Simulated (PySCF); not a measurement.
## Bonding in `C[PH+]1C=C1`

C3H6P (charge +1).
Numbering: `[CH3:1][PH+:2]1[CH:3]=[CH:4]1` (hydrogens: H5, H6, H7 on C1; H8 on P2; H9 on C3; H10 on C4)

Geometry (GFN2-xTB, Å), atoms numbered from 1 in this order:
```xyz
10
C3H6P angstrom
C     -1.534    0.154    0.315
P     -0.003   -0.355   -0.515
C      1.540   -0.485    0.370
C      1.494    0.607   -0.389
H     -1.288    0.761    1.190
H     -2.155    0.741   -0.367
H     -2.101   -0.723    0.634
H     -0.128   -1.143   -1.640
H      2.145   -1.032    1.064
H      2.039    1.481   -0.684
```

Bond orders from the PBE0/pcSseg-1 density (PySCF). Geometry: GFN2-xTB; no solvent, vibrations or thermal averaging.

(1) How far do the computed orders between heavy atoms stray from the drawn ones?

(2) Set the Mayer orders of the bonds between heavy atoms beside their lengths.

Answers

(1) The largest departure is 0.447, at C3–C4 (drawn double, 1.553). Drawn double or triple, more than 0.30 short of the drawn order: C3–C4 (1.553). The SMILES, with its formal charges, is one Lewis structure only.

(2) 
| bond | drawn as | length (Å) | Mayer order |
| --- | --- | --- | --- |
| C1–P2 | single | 1.815 | 1.008 |
| P2–C3 | single | 1.783 | 1.055 |
| C3–C4 | double | 1.330 | 1.553 |
| C4–P2 | single | 1.784 | 1.055 |

By pair of heavy elements: C–P: lowest C1–P2 (1.008, 1.815 Å), highest P2–C3 and C4–P2 (1.055, 1.783 Å). Bonds named together lie within 0.004.

Task: And the bonds to hydrogen?

Result: C–H: 0.92 to 0.97 (5 bonds); H–P: 0.86 (1 bond).

Task: Sum the orders of all bonds at each heavy atom with more than one neighbour and set the sums beside the valence in the SMILES.

Result: C1 3.769 (drawn 4), P2 3.979 (drawn 4), C3 3.579 (drawn 4), C4 3.579 (drawn 4). Orders between atoms that aren't bonded are not in these sums.

The Mayer order sums products of elements of PS (density times overlap matrix) between the two atoms' basis functions, so it depends on the basis set.

Cost: the PBE0/pcSseg-1 NMR shielding run behind this (10 atoms in its input) needed 19 s (wall time) on one thread (processor not recorded).
